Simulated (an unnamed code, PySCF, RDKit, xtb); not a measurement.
# Which structure has the formula CH2LiS−?, part 2 of 2

Only the formula CH2LiS− is given (charge -1). Aim: find the structure of lowest free energy at 298.15 K, then its properties.

xtb, the unnamed code and PySCF; isolated molecules.

### 12 Density, orbitals and dipole (PBE0/def2-TZVPD)

File input.yaml:

```yaml
crystal:
  periodic: [false, false, false]
  atoms:
    - symbol: C
      position_ang: [0.217031, 2.747142, 1.984932]
    - symbol: Li
      position_ang: [-1.581940, 2.113981, 1.545439]
    - symbol: S
      position_ang: [-0.754905, 2.258328, 3.516552]
    - symbol: H
      position_ang: [1.138725, 2.142218, 1.925581]
    - symbol: H
      position_ang: [0.519399, 3.806085, 2.063592]
basis:
  gaussian: {orbitals: def2-TZVPD}
total_charge: -1
hamiltonian: {xc: pbe0}
output: {forces: true, orbitals: {seedname: orbitals}}
```

Launch:

```sh
$ dft run input.yaml --threads 1 --pin off --max-ram 2610MiB --events-out events.jsonl --progress --plain --runs-dir runs
```

The log of the run (excerpt; [...] marks lines left out):

```text
Warning: RAYON_NUM_THREADS=1 ignored (pool sized by the plan → 1); use --threads N
Functional definition: PBE0
  name "PBE0"
[...]
756 factors; their error is unknown
[...]
mean field -12104.82347264 eV, -444.8440576754 hartree, gradient 2.0e-5 eV, S^2 0.000000; 0 other end points of the search recorded, 0 dependent functions left out
[...]
reference -12104.82351281 eV, -444.8440591517 hartree; 14, 14 occupied and 104, 104 virtual orbitals, 756 factors
Total energy: -12104.82351281 eV, -444.8440591517 hartree
Atom 0 at     0.217031     2.747142     1.984932 Å, force     0.174968     0.055918     0.111025 eV/Å
Atom 1 at    -1.581940     2.113981     1.545439 Å, force     0.083389     0.021675     0.112892 eV/Å
Atom 2 at    -0.754905     2.258328     3.516552 Å, force     0.035950     0.032008    -0.224567 eV/Å
Atom 3 at     1.138725     2.142218     1.925581 Å, force    -0.213056     0.122251     0.015011 eV/Å
Atom 4 at     0.519399     3.806085     2.063592 Å, force    -0.081251    -0.231852    -0.014360 eV/Å
Dipole moment:    -0.406368    -0.129665    -0.260338 e Å
```

Run time: 9.1 s. Hardware: 1 thread of AMD EPYC (Zen 3), shared host; peak memory 0.19 GiB.

### 13 Frequencies after a tight-binding relaxation (GFN2-xTB)

File start.xyz:

```xyz
5
c431a
C      0.217031     2.747142     1.984932
Li    -1.581940     2.113981     1.545439
S     -0.754905     2.258328     3.516552
H      1.138725     2.142218     1.925581
H      0.519399     3.806085     2.063592
```

Launch:

```sh
$ xtb start.xyz --gfn 2 --ohess tight --chrg -1
```

The log of the run (excerpt; [...] marks lines left out):

```text
* xtb version 6.7.1
[...]
          :  # basis functions                  20          :
[...]
          :  # electrons                        14          :
[...]
          :  Hamiltonian                  GFN2-xTB          :
[...]
          :  net charge                         -1          :
          :  unpaired electrons                  0          :
[...]
   *** convergence criteria satisfied after 14 iterations ***
[...]
   *** GEOMETRY OPTIMIZATION CONVERGED AFTER 6 ITERATIONS ***
[...]
   *** convergence criteria satisfied after 3 iterations ***
[...]
         ::                     SUMMARY                     ::
         :::::::::::::::::::::::::::::::::::::::::::::::::::::
         :: total energy              -6.807937505104 Eh    ::
         :: gradient norm              0.000202282284 Eh/a0 ::
         :: HOMO-LUMO gap              1.532239236036 eV    ::
         ::.................................................::
         :: SCC energy                -6.853807300166 Eh    ::
         :: -> isotropic ES            0.178172722784 Eh    ::
         :: -> anisotropic ES         -0.004521346524 Eh    ::
         :: -> anisotropic XC          0.004124071654 Eh    ::
         :: -> dispersion             -0.002351610797 Eh    ::
         :: repulsion energy           0.045869795062 Eh    ::
         :: add. restraining           0.000000000000 Eh    ::
         :: total charge              -1.000000000000 e     ::
         :::::::::::::::::::::::::::::::::::::::::::::::::::::
[...]
         7        2.0000           -0.0795771              -2.1654 (HOMO)
         8                         -0.0232684              -0.6332 (LUMO)
[...]
     #   Z          covCN         q      C6AA      α(0)
     1   6 C        3.561    -0.169    24.822     7.265
     2   3 Li       1.526     0.262    39.588    19.030
     3  16 S        1.713    -0.906   185.215    22.908
     4   1 H        0.922    -0.094     5.343     3.615
     5   1 H        0.922    -0.094     5.343     3.615
[...]
          | TOTAL ENERGY               -6.807937505104 Eh   |
          | TOTAL ENTHALPY             -6.778345771688 Eh   |
          | TOTAL FREE ENERGY          -6.808637730708 Eh   |
          | GRADIENT NORM               0.000202250636 Eh/α |
[...]
```

### 14 Electronic excitations (TD-CAM-B3LYP/def2-SVPD)

An in-house driver calls PySCF's response routines at TD-CAM-B3LYP/def2-SVPD; it has no typed input.

The log of the run:

```text
coarse grid: 5024 points
cycle   1  E = -444.6994554830  dE = -2.660e-03  |g| = 5.066e-01  |ddm| = 2.312e+00
cycle   2  E = -444.6088800134  dE =  9.058e-02  |g| = 7.583e-01  |ddm| = 2.203e+00
cycle   3  E = -444.8100787792  dE = -2.012e-01  |g| = 7.142e-02  |ddm| = 1.335e+00
cycle   4  E = -444.8115055854  dE = -1.427e-03  |g| = 4.072e-02  |ddm| = 1.762e-01
cycle   5  E = -444.8120521941  dE = -5.466e-04  |g| = 7.995e-03  |ddm| = 7.620e-02
cycle   6  E = -444.8120962723  dE = -4.408e-05  |g| = 2.834e-03  |ddm| = 4.100e-02
cycle   7  E = -444.8121057922  dE = -9.520e-06  |g| = 7.598e-04  |ddm| = 1.868e-02
final grid: 44552 points
cycle   8  E = -444.8487226389  dE = -2.655e-05  |g| = 4.301e-03  |ddm| = 3.018e-02
cycle   9  E = -444.8487213327  dE =  1.306e-06  |g| = 5.461e-03  |ddm| = 1.227e-02
cycle  10  E = -444.8487300785  dE = -8.746e-06  |g| = 4.373e-04  |ddm| = 7.289e-03
cycle  11  E = -444.8487304833  dE = -4.047e-07  |g| = 3.523e-04  |ddm| = 2.673e-03
cycle  12  E = -444.8487306985  dE = -2.153e-07  |g| = 1.327e-04  |ddm| = 2.096e-03
cycle  13  E = -444.8487307886  dE = -9.006e-08  |g| = 8.186e-05  |ddm| = 1.634e-03
cycle  14  E = -444.8487308189  dE = -3.030e-08  |g| = 2.511e-05  |ddm| = 1.180e-03
cycle  15  E = -444.8487308223  dE = -3.427e-09  |g| = 5.839e-06  |ddm| = 4.477e-04
cycle  16  E = -444.8487308224  dE = -8.953e-11  |g| = 1.440e-06  |ddm| = 6.824e-05
converged SCF energy = -444.8487308224

Static polarisability (au): isotropic 101.236, principal 71.945 75.537 156.225

Singlet excitations
state   eV       nm        f      main configurations
  1   1.1021   1125.0   0.02214   H->L 0.96
  2   2.1108    587.4   0.00578   H-1->L 0.91
  3   2.2586    548.9   0.01719   H->L+2 0.95
  4   2.4910    497.7   0.14080   H->L+1 0.96
  5   2.5549    485.3   0.01299   H->L+3 0.96
  6   3.2348    383.3   0.03374   H-1->L+1 0.94
  7   3.3746    367.4   0.01296   H-1->L+2 0.95
  8   3.5440    349.8   0.01678   H-1->L+3 0.94

Triplet excitations (Tamm-Dancoff, eV): 0.9257 2.0831 2.2063
```

The roots found:

| excited state | energy (eV) | strength |
| --- | --- | --- |
| 1 | 1.102 | 0.0221 |
| 2 | 2.111 | 0.0058 |
| 3 | 2.259 | 0.0172 |
| 4 | 2.491 | 0.1408 |
| 5 | 2.555 | 0.0130 |
| 6 | 3.235 | 0.0337 |
| 7 | 3.375 | 0.0130 |
| 8 | 3.544 | 0.0168 |

### 15 NMR shieldings (GIAO PBE0/pcSseg-1)

An in-house driver calls PySCF's response routines at GIAO PBE0/pcSseg-1; it has no typed input.

The log of the run:

```text
coarse grid: 5024 points
cycle   1  E = -444.6534598641  dE =  5.372e-02  |g| = 5.660e-01  |ddm| = 1.935e+00
cycle   2  E = -444.0474174333  dE =  6.060e-01  |g| = 1.191e+00  |ddm| = 3.354e+00
cycle   3  E = -444.7610297409  dE = -7.136e-01  |g| = 1.954e-01  |ddm| = 3.082e+00
cycle   4  E = -444.7743694731  dE = -1.334e-02  |g| = 9.760e-02  |ddm| = 3.435e-01
cycle   5  E = -444.7775333651  dE = -3.164e-03  |g| = 2.676e-02  |ddm| = 1.964e-01
cycle   6  E = -444.7777472017  dE = -2.138e-04  |g| = 1.224e-02  |ddm| = 4.849e-02
cycle   7  E = -444.7777860931  dE = -3.889e-05  |g| = 3.644e-03  |ddm| = 1.065e-02
cycle   8  E = -444.7777904386  dE = -4.346e-06  |g| = 8.791e-04  |ddm| = 4.697e-03
final grid: 44552 points
cycle   9  E = -444.7855294615  dE = -2.689e-05  |g| = 7.584e-03  |ddm| = 1.949e-02
cycle  10  E = -444.7854969496  dE =  3.251e-05  |g| = 1.313e-02  |ddm| = 2.119e-02
cycle  11  E = -444.7855452910  dE = -4.834e-05  |g| = 5.014e-04  |ddm| = 1.355e-02
cycle  12  E = -444.7855453643  dE = -7.324e-08  |g| = 1.746e-04  |ddm| = 9.667e-04
cycle  13  E = -444.7855453737  dE = -9.452e-09  |g| = 7.290e-05  |ddm| = 3.400e-04
cycle  14  E = -444.7855453757  dE = -2.043e-09  |g| = 1.471e-05  |ddm| = 1.403e-04
cycle  15  E = -444.7855453759  dE = -1.909e-10  |g| = 5.433e-06  |ddm| = 5.693e-05
converged SCF energy = -444.7855453759

GIAO shielding tensors (ppm)
atom      isotropic    diamagn.    paramagn.     s11        s22        s33       span
  0 C      134.809     247.090    -112.281     53.138    132.759    218.529    165.391
  1 Li      66.581     101.096     -34.516     32.291     76.059     91.391     59.100
  2 S      344.293    1056.926    -712.632    -82.228    181.450    933.658   1015.886
  3 H       28.391      30.006      -1.615     24.864     25.976     34.332      9.469
  4 H       28.391      31.294      -2.904     24.863     25.976     34.332      9.469
```

Isotropic shieldings (absolute, not shifts):

| atoms | shielding (ppm) |
| --- | --- |
| C1 | 134.8 |
| Li2 | 66.6 |
| S3 | 344.3 |
| H4 | 28.39 |
| H5 | 28.39 |

### 16 One electron fewer at the same geometry (PBE0/def2-TZVPD)

input.yaml, as its differences from that of step 12:

```diff
@@ -14,5 +14,8 @@
 basis:
-  gaussian: {orbitals: def2-TZVPD}
-total_charge: -1
-hamiltonian: {xc: pbe0}
-output: {forces: true, orbitals: {seedname: orbitals}}
+  gaussian:
+    orbitals: def2-TZVPD
+magnetization:
+  spin_polarized: true
+  initial_magnetization: 1
+hamiltonian:
+  xc: {name: PBE0}
```

Launch:

```sh
$ dft run input.yaml --threads 1 --pin off --max-ram 2610MiB --events-out events.jsonl --progress --plain --runs-dir runs
```

The log of the run:

```text
Warning: RAYON_NUM_THREADS=1 ignored (pool sized by the plan → 1); use --threads N
Functional definition: PBE0
  name "PBE0"
  parameter a = 0.25
  parameter kappa = 0.804
  parameter beta = 0.06672455060314922
  exchange = (1 - a)*pbe_x(kappa = kappa, mu = beta*pi^2/3) + a*exact_x
  correlation = pbe_c(beta = beta)
756 factors; their error is unknown
mean field evaluation 1: about -12097.5588 eV, gradient 3.5e1 eV
mean field evaluation 2: about -12084.3148 eV, gradient 5.4e1 eV
mean field evaluation 4: about -12103.6890 eV, gradient 4.6e0 eV
mean field evaluation 8: about -12103.8192 eV, gradient 8.2e-2 eV
mean field evaluation 16: about -12103.8423 eV, gradient 1.9e-4 eV
mean field -12103.84231055 eV, -444.8080006338 hartree, gradient 4.6e-5 eV, S^2 0.757324; 1 other end points of the search recorded, 0 dependent functions left out
reference -12103.84235622 eV, -444.8080023122 hartree; 14, 13 occupied and 104, 105 virtual orbitals, 756 factors
Total energy: -12103.84235622 eV, -444.8080023122 hartree
```

It took 14 s on 1 thread of AMD EPYC (Zen 3), shared host; peak memory 0.33 GiB.

Difference from the parent: 0.98 eV.

### 17 The triplet at the same geometry (PBE0/def2-TZVPD)

File input.yaml:

```yaml
basis:
  gaussian: {orbitals: def2-TZVPD}
crystal:
  periodic: [false, false, false]
  atoms:
    - {symbol: C, position_ang: [0.217031, 2.747142, 1.984932]}
    - {symbol: Li, position_ang: [-1.581940, 2.113981, 1.545439]}
    - {symbol: S, position_ang: [-0.754905, 2.258328, 3.516552]}
    - {symbol: H, position_ang: [1.138725, 2.142218, 1.925581]}
    - {symbol: H, position_ang: [0.519399, 3.806085, 2.063592]}
total_charge: -1
magnetization: {spin_polarized: true, initial_magnetization: 2}
hamiltonian: {xc: {name: PBE0}}
```

Launch:

```sh
$ dft run input.yaml --threads 1 --pin off --max-ram 2610MiB --events-out events.jsonl --progress --plain --runs-dir runs
```

The log of the run:

```text
Warning: RAYON_NUM_THREADS=1 ignored (pool sized by the plan → 1); use --threads N
Functional definition: PBE0
  name "PBE0"
  parameter a = 0.25
  parameter kappa = 0.804
  parameter beta = 0.06672455060314922
  exchange = (1 - a)*pbe_x(kappa = kappa, mu = beta*pi^2/3) + a*exact_x
  correlation = pbe_c(beta = beta)
756 factors; their error is unknown
mean field evaluation 1: about -12102.0085 eV, gradient 1.9e1 eV
mean field evaluation 2: about -12097.1143 eV, gradient 3.5e1 eV
mean field evaluation 4: about -12104.0491 eV, gradient 1.6e0 eV
mean field evaluation 8: about -12104.0745 eV, gradient 1.1e-1 eV
mean field evaluation 16: about -12104.0976 eV, gradient 5.7e-4 eV
mean field evaluation 32: about -12103.2601 eV, gradient 4.9e-2 eV
mean field -12104.09757773 eV, -444.8173815295 hartree, gradient 1.8e-5 eV, S^2 2.007748; 8 other end points of the search recorded, 0 dependent functions left out
reference -12104.09762811 eV, -444.8173833808 hartree; 15, 13 occupied and 103, 105 virtual orbitals, 756 factors
Total energy: -12104.09762811 eV, -444.8173833808 hartree
```

Run time: 64 s. Hardware: 1 thread of AMD EPYC (Zen 3), shared host; peak memory 0.33 GiB.

It lies 0.73 eV above the singlet.

### 18 Stability of the closed-shell solution (PBE0/def2-SVP)

File input.py:

```python
from pyscf import gto, dft

system = gto.Mole()
system.atom = '''
C      0.217031     2.747142     1.984932
Li    -1.581940     2.113981     1.545439
S     -0.754905     2.258328     3.516552
H      1.138725     2.142218     1.925581
H      0.519399     3.806085     2.063592
'''
system.charge = -1
system.verbose = 3
system.max_memory = 1860
system.basis = 'def2-svp'
system.build()

myscf = dft.RKS(system)
myscf.xc = 'pbe0'
myscf = myscf.density_fit(auxbasis='def2-universal-jkfit')
myscf.grids.level = 3
myscf.max_cycle = 100
myscf.kernel()
if not myscf.converged:
    myscf = myscf.newton().run(myscf.mo_coeff, myscf.mo_occ)

energy = myscf.e_tot
print('Final energy', energy)
mo_i, mo_e, stable_i, stable_e = myscf.stability(internal=True, external=True, return_status=True)
print('stable: internal', stable_i, 'external', stable_e)
```

Launch:

```sh
$ OMP_NUM_THREADS=1 python input.py
```

The log of the run:

```text
converged SCF energy = -444.641529915047
Final energy -444.6415299150473
<class 'pyscf.df.df_jk.DFRKS'> wavefunction is stable in the internal stability analysis
<class 'pyscf.df.df_jk.DFRKS'> wavefunction is stable in the real -> complex stability analysis
<class 'pyscf.df.df_jk.DFRKS'> wavefunction has an RHF/RKS -> UHF/UKS instability
stable: internal True external False
```

The stability test flags a direction of broken symmetry, so one determinant of this kind may describe the structure poorly.

### 19 What came out

What follows sums up all 2 parts.

| quantity | value |
| --- | --- |
| lowest structure found | [Li]1[CH2][S]1 ‡, singlet, Cs |
| next finalist | [Li]1[CH2][S]1 ‡, triplet, 0.4 kcal/mol higher in G |
| share at equilibrium, among the finalists | 64.7 % |
| funnel | 20 starts, 7 minima at GFN2-xTB, 8 screening runs, 3 relaxed, 3 ranked |
| harmonic wavenumbers, lowest and highest (PBE0-D3(BJ)/def2-SVPD) | 467 and 3069 cm⁻¹ |
| rotational constants, same geometry | 0.7842, 0.4102, 0.2838 cm⁻¹ |
| HOMO energy (PBE0/def2-TZVPD) | 0.69 eV |
| LUMO energy (PBE0/def2-TZVPD) | 2.44 eV |
| HOMO–LUMO gap (to an unbound level, set by the basis) (PBE0/def2-TZVPD) | 1.74 eV |
| lowest excitation (TD-CAM-B3LYP/def2-SVPD) | 1.10 eV (f = 0.022) |
| strongest of the states computed, same level | 2.49 eV (f = 0.141) |
| lowest triplet excitation, same level, Tamm-Dancoff | 0.93 eV |
| vertical detachment energy | 0.98 eV |
| vertical triplet less singlet | +0.73 eV |

The lowest structure found is `[Li]1[CH2][S]1` ‡. Its margin of 0.4 kcal/mol is inside the likely error of CCSD(T)/def2-TZVPPD with harmonic terms (about 2 kcal/mol), so the order of the first two is not settled. r2SCAN-D4/def2-SVPD, PBE0-D3(BJ)/def2-SVPD and MP2/def2-TZVPPD already put its bonding pattern lowest among the structures in one piece; HF/def2-TZVPPD favours the triplet [Li]1[CH2][S]1 ‡. A large T1 diagnostic among the finalists warns that one reference determinant may not suffice. It concerns: the finalist [LiH]1[CH][S]1 ‡ (singlet). In an anion, excitations above the detachment energy lie in the continuum and hang on the basis, so they needn't be bound states. The stability test flags a direction of broken symmetry, so one determinant of this kind may describe the structure poorly. The search is not exhaustive (a finite list of starts, one conformer a finalist), so a lower isomer can't be ruled out.

‡ marks the bonded skeleton alone, with all bonds drawn single: no Lewis structure was assigned that passes a check against the bond lengths.
